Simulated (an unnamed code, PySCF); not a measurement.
Dimer: CH4 (SMILES C) (first 5 atoms) with C2H6 (SMILES CC); geometry from B3LYP-D3(BJ)/def2-TZVP, rigid monomers moved along the line of their centres of mass till C1···H9 is 4.20 Å.
(charge 0, multiplicity 1):
```xyz
13

C     -0.0275     0.0229     0.1292
H     -0.9849    -0.4955     0.0926
H      0.2673     0.3115    -0.8789
H     -0.1193     0.9120     0.7509
H      0.7267    -0.6383     0.5538
C     -0.3817    -0.6675     5.1532
C      0.4449     0.6149     5.1272
H      0.2153    -1.5173     5.4908
H     -0.7687    -0.9092     4.1619
H     -1.2352    -0.5757     5.8281
H      0.8308     0.8591     6.1190
H     -0.1513     1.4643     4.7874
H      1.2992     0.5230     4.4538
```

Counterpoise-corrected where a basis set is named; no monomer relaxation.

Cores are frozen in the correlated methods.

Codes used: the unnamed code with Gaussian orbitals; PySCF for the dispersion terms.

PBE/def2-TZVPPD gives -4.7 meV for the interaction energy.

Q: How do the other levels lie against it? Give each less PBE: PBE-D3(BJ)/def2-TZVPPD, r2SCAN/def2-TZVPPD, PBE0/def2-TZVPPD, wB97M-V/def2-TZVPPD, MP2/aug-cc-pVDZ, CCSD(T)/aug-cc-pVDZ.

A: PBE-D3(BJ)/def2-TZVPPD -9.9; r2SCAN/def2-TZVPPD 1.5; PBE0/def2-TZVPPD 1.5; wB97M-V/def2-TZVPPD -5.5; MP2/aug-cc-pVDZ -5.0; CCSD(T)/aug-cc-pVDZ -5.2 meV. 2 of 6 lie above PBE; the widest gap is to PBE-D3(BJ)/def2-TZVPPD.
